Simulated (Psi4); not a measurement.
# SiF2 (SMILES F[Si]F): MP2/6-311+G(d,p) (density fitting for correlation, ints tolerance 1e-10, sweep point 5)

What is the vertical electron affinity of SiF2 at MP2/6-311+G** (density fitting for correlation, ints tolerance 1e-10, sweep point 5)? Input form: a Python script.

Program for the calculation: Psi4 1.11.

4 further runs of the same task are left out: 4 set aside as unsound or not needed. Runs told in other sessions of the task aren't counted.

**1. The molecule**

The species is SiF2 (3 atoms), meant as a singlet with charge 0. As SMILES, `F[Si]F`. The shape is that of a PBE0-D4/def2-TZVP optimisation.

Bond lengths: F1–Si2 1.602 Å, Si2–F3 1.602 Å. Angles: F1–Si2–F3 100.6°.

**2. The energy at MP2/6-311+G(d,p) (density fitting for correlation, ints tolerance 1e-10, sweep point 5)**

File job.py:

```python
import psi4

psi4.set_memory('1600 MB')
psi4.set_num_threads(1)
psi4.core.set_output_file('output.dat', False)

molecule = psi4.geometry("""
F      0.31426145     2.35611053     0.43350317
Si    -1.12419807    -0.08768329    -0.62379859
F      0.80993662    -2.26842724     0.19029542
units bohr
symmetry c1
""")

psi4.set_options(dict(basis='6-311+G**', puream=True, scf_type='direct', num_frozen_docc=7, ints_tolerance=1e-10, maxiter=60))

energy_value, wavefunction = psi4.energy("mp2", molecule=molecule, return_wfn=True)
print(f'total energy {energy_value:.8f} hartree = {energy_value * 27.211386:.5f} eV')
```

Run with:

```
$ python job.py
```

output.dat:

```text
[...]
  Running in c1 symmetry.
[...]
  Nuclear repulsion =  100.658413757844158
[...]
  Multiplicity = 1
[...]
  Nalpha       = 16
  Nbeta        = 16
[...]
    Number of basis functions: 74
[...]
   @DF-RHF iter   1:  -487.89848270048714   -8.69335e-01   6.10778e-03 ADIIS/DIIS
[...]
   @RHF iter  16:  -487.96164976641114   -1.87583e-12   4.65104e-09 DIIS
[...]
    Orbital Energies [Eh]
    ---------------------
    Doubly Occupied:
       1A    -68.883371     2A    -26.309394     3A    -26.309383
       4A     -6.222106     5A     -4.325694     6A     -4.323695
       7A     -4.323568     8A     -1.623562     9A     -1.600437
      10A     -0.801267    11A     -0.728789    12A     -0.705729
      13A     -0.692231    14A     -0.662304    15A     -0.649656
      16A     -0.412603
[...]
  @RHF Final Energy:  -487.96164976641114
   => Energetics <=
    Nuclear Repulsion Energy =            100.6584137578441585
    One-Electron Energy =                -880.0925490020590587
    Two-Electron Energy =                 291.4724854778037297
    Total Energy =                       -487.9616497664111421
[...]
 Multipole Moments:
 ------------------------------------------------------------------------------------
     Multipole            Electronic (a.u.)      Nuclear  (a.u.)        Total (a.u.)
 ------------------------------------------------------------------------------------
 L = 1.  Multiply by 2.5417464519 to convert [e a0] to [Debye]
 Dipole X            :          0.2244897           -0.8292942           -0.6048045
 Dipole Y            :          0.0153976           -0.0568279           -0.0414303
 Dipole Z            :         -0.0000000            0.0000000           -0.0000000
 Magnitude           :                                                    0.6062218
[...]
```

The script printed:

```text
total energy -488.45741074 hartree = -13291.60315 eV
```

Run time: 1.9 s. Hardware: 1 thread of Intel Xeon 6975P-C (Granite Rapids), shared host; peak memory 0.21 GiB.

**3. The doublet anion**

File f2si.py:

```python
import psi4

psi4.set_memory('1600 MB')
psi4.set_num_threads(1)
psi4.set_output_file('output.dat', False)

mol = psi4.geometry("""
-1 2
F      0.31426145     2.35611053     0.43350317
Si    -1.12419807    -0.08768329    -0.62379859
F      0.80993662    -2.26842724     0.19029542
units au
symmetry c1
""")

options = {'basis': '6-311+G**', 'reference': 'uhf', 'puream': True, 'scf_type': 'direct', 'num_frozen_docc': 7, 'ints_tolerance': 1e-10, 'maxiter': 100}
psi4.set_options(options)

result, w = psi4.energy('mp2', molecule=mol, return_wfn=True)
print(f'mp2 energy: {result:.10f} Eh')
```

Run with:

```
$ python f2si.py
```

output.dat:

```text
[...]
  Running in c1 symmetry.
[...]
  Nuclear repulsion =  100.658413757844158
[...]
  Multiplicity = 2
[...]
  Nalpha       = 17
  Nbeta        = 16
[...]
    Number of basis functions: 74
[...]
   @DF-UHF iter   1:  -487.87439582445597   -8.45248e-01   6.56074e-03 ADIIS/DIIS
[...]
   @UHF iter  21:  -487.95909974892220   -2.84217e-12   5.30644e-09 DIIS
[...]
   @S^2 Observed:                7.769918453E-01
[...]
    Orbital Energies [Eh]
    ---------------------
    Alpha Occupied:
       1A    -68.603995     2A    -26.076825     3A    -26.076816
       4A     -5.944823     5A     -4.053719     6A     -4.049794
       7A     -4.046765     8A     -1.397489     9A     -1.375490
      10A     -0.576509    11A     -0.503231    12A     -0.484166
      13A     -0.479251    14A     -0.456185    15A     -0.425024
      16A     -0.189576    17A     -0.016497
    Alpha Virtual:
      18A      0.200654    19A      0.204630    20A      0.228520
      21A      0.233587    22A      0.354182    23A      0.373551
      24A      0.483929    25A      0.503341    26A      0.507062
[...]
  @UHF Final Energy:  -487.95909974892220
   => Energetics <=
    Nuclear Repulsion Energy =            100.6584137578441585
    One-Electron Energy =                -887.9021375492170591
    Two-Electron Energy =                 299.2846240424506732
    Total Energy =                       -487.9590997489221991
  UHF NO Occupations:
  HONO-2 :   15  A 1.9998090
  HONO-1 :   16  A 1.9867616
  HONO-0 :   17  A 1.0000000
  LUNO+0 :   18  A 0.0132384
  LUNO+1 :   19  A 0.0001910
[...]
 Multipole Moments:
 ------------------------------------------------------------------------------------
     Multipole            Electronic (a.u.)      Nuclear  (a.u.)        Total (a.u.)
 ------------------------------------------------------------------------------------
 L = 1.  Multiply by 2.5417464519 to convert [e a0] to [Debye]
 Dipole X            :          1.6326382           -0.8292942            0.8033441
 Dipole Y            :          0.1118944           -0.0568279            0.0550664
 Dipole Z            :         -0.0000000            0.0000000           -0.0000000
 Magnitude           :                                                    0.8052292
[...]
```

The script printed:

```text
mp2 energy: -488.4532656695 Eh
```

Wall time 2.4 s (1 thread of Intel Xeon 6975P-C (Granite Rapids), shared host); peak memory 0.2 GiB.

**4. Results**

At MP2/6-311+G** (density fitting for correlation, ints tolerance 1e-10, sweep point 5), 7 core orbitals frozen:

```
                                                                 quantity          value
                                               singlet SiF2: total energy  -488.45741 Eh
                        singlet SiF2: HOMO energy (Hartree–Fock orbitals)      -11.23 eV
                        singlet SiF2: LUMO energy (Hartree–Fock orbitals)        0.47 eV
                      singlet SiF2: HOMO–LUMO gap (Hartree–Fock orbitals)       11.70 eV
                singlet SiF2: correlation energy (7 core orbitals frozen)     -495.8 mEh
                                              doublet anion: total energy  -488.45327 Eh
doublet anion: HOMO energy (Hartree–Fock orbitals) (highest over α and β)       -0.45 eV
 doublet anion: LUMO energy (Hartree–Fock orbitals) (lowest over α and β)        5.46 eV
               doublet anion: correlation energy (7 core orbitals frozen)     -494.2 mEh
                         doublet anion: ⟨S²⟩ of the reference determinant          0.777
                        vertical electron affinity (to the doublet anion)      -0.113 eV
```

The anion lies 0.11 eV (10.9 kJ/mol) above the neutral: the electron isn't bound at this level, and such a value depends on the basis.
